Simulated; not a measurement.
Program: an electronic-structure code.

The input (input.yaml):

```yaml
crystal:
  periodic: [false, false, false]
  atoms:
    - { symbol: B, position_ang: [-0.02482, 0.299562, 0.043589] }
    - { symbol: H, position_ang: [-0.122762, 0.773139, 1.155661] }
    - { symbol: H, position_ang: [1.01533, -0.108877, -0.42361] }
    - { symbol: Cl, position_ang: [-1.435986, 0.349876, -0.999303] }
    - { symbol: P, position_ang: [-0.211423, -2.855887, 1.227145] }
    - { symbol: H, position_ang: [-0.821871, -2.760951, -0.073663] }
    - { symbol: H, position_ang: [1.11449, -2.684209, 0.691166] }
    - { symbol: H, position_ang: [0.12518, 0.399562, 0.043589] }
basis:
  gaussian: { orbitals: def2-SVP }
hamiltonian:
  xc: pbe
  dispersion: d4
neb:
  order_check: false
  images: 9
  f_tol: 0.05
  max_iterations: 8
  optimiser: fire
  climbing: immediate
  final_atoms:
    - { symbol: B, position_ang: [0.15376512, -0.83235163, -0.39677617] }
    - { symbol: H, position_ang: [-0.73905494, 0.98658936, 2.16079071] }
    - { symbol: H, position_ang: [1.21559198, -0.24468516, -0.39436578] }
    - { symbol: Cl, position_ang: [-1.24001428, 0.00189145, -1.07052807] }
    - { symbol: P, position_ang: [-0.01850175, -2.49093113, 0.50578831] }
    - { symbol: H, position_ang: [-0.97153313, -3.16062854, -0.32852332] }
    - { symbol: H, position_ang: [1.16994528, -3.12843574, 0.0208858] }
    - { symbol: H, position_ang: [-0.42949928, 0.44045138, 2.60582954] }
  initial_path: idpp
```

Run as:

```bash
$ dft run input.yaml --threads 1 --pin off --max-ram 2048MiB --backend cpu --events-out ev --progress --plain --runs-dir out
```

Problem. What happens when this is run, and what is wrong with the input?

Solution. The last atom was typed 0.18 Å from the first. The program accepted the input, but its numbers aren't properties of this system. The run was cut off at its time limit.

```
WARN: NEB end point (image 0): max|allowed force component| = 1.389e3 eV/Å (the criterion of neb.relax_end_points is 1.000e-2). That is over neb.f_tol: it is no minimum, so the barrier can be far off. Relax it first
NEB end point (image 10): max|allowed force component| = 3.200e-2 eV/Å (the criterion of neb.relax_end_points is 1.000e-2)
NEB iter   1: max|band force component| = 9.358e1 eV/Å  barrier→ = -169.4798 eV  barrier← = 31.7450 eV  CI = image 1  Δτ_max = 0.2000 Å  (393 SCF iters)
NEB iter   2: max|band force component| = 1.177e2 eV/Å  barrier→ = -163.9054 eV  barrier← = 37.3194 eV  CI = image 1  Δτ_max = 0.2000 Å  (298 SCF iters)
NEB iter   3: max|band force component| = 2.163e2 eV/Å  barrier→ = -135.3599 eV  barrier← = 65.8648 eV  CI = image 1  Δτ_max = 0.2000 Å  (274 SCF iters)
NEB iter   4: max|band force component| = 5.834e1 eV/Å  barrier→ = -178.6282 eV  barrier← = 22.5966 eV  CI = image 1  Δτ_max = 0.0173 Å  (260 SCF iters)
NEB iter   5: max|band force component| = 7.091e1 eV/Å  barrier→ = -176.3388 eV  barrier← = 24.8860 eV  CI = image 1  Δτ_max = 0.0389 Å  (235 SCF iters)
Error: SIGTERM received: run cancelled behind 495 evaluations of the mean field
```

Run time: the PBE-D4/def2-SVP path search behind this (8 atoms in its input) was stopped at its time limit after 90 s of wall time on one thread of Arm Neoverse V2, with a peak memory of 0.13 GiB. The host was shared with other jobs. The program was a development build.
